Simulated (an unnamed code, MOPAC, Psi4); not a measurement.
Approach curve of the dimer CH4 ··· Br2 (SMILES C and BrBr), singlet. Monomers: optimised at B3LYP-D3(BJ) (def2-TZVP), held rigid. Orientation: lowest of the rigid-body minima from ten starts at GFN2-xTB. R is the distance of the centres of mass, along which the second monomer moves. The table gives interaction energies.

```
R / Å      A      B      C
-----  -----  -----  -----
4.37    6.48  -0.35  14.29
4.49    3.01  -0.42   8.12
4.70    0.12   0.21   2.23
4.95   -0.88   0.13  -0.47
5.13   -0.99  -0.06  -1.08
5.41   -0.83  -0.03  -1.18
5.66   -0.61   0.07  -0.98
6.01   -0.34   0.07  -0.67
6.48   -0.10   0.03  -0.38
7.07    0.02   0.00  -0.19
8.08    0.03   0.00  -0.07
9.48    0.01   0.00  -0.02
```

Energies in kJ/mol.

Problem. Which curve belongs to which method? The methods are AM1, restricted, heats of formation (MOPAC); CCSD on RHF/aug-cc-pVTZ, cores with 3d frozen, counterpoise-corrected (unnamed code); PBE/def2-TZVP, counterpoise-corrected in Psi4.

Solution. A is PBE/def2-TZVP; B is AM1; C is CCSD/aug-cc-pVTZ.
